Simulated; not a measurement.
The gradient vanishes at this geometry of AlCl3 (charge +1), reached from a start meant as [AlCl3]+.

```xyz
4

Al     1.2217    -0.0119     0.4670
Cl    -1.8446    -1.8335    -0.0213
Cl     1.7035     1.9277    -0.0647
Cl    -1.0454    -0.0196    -0.3854
```
Charge +1, spin multiplicity 2.

Q: Minimum or saddle, according to PBE/def2-TZVP, unrestricted?

A: Minimum. Harmonic wavenumbers (cm⁻¹): 49, 52, 105, 278, 500, 553. Another start of this set ends 57.2 kcal/mol lower at this level (the intended structure, bonds Al1–Cl2, Al1–Cl3, Al1–Cl4; D3h). At this point <S²> = 0.75.
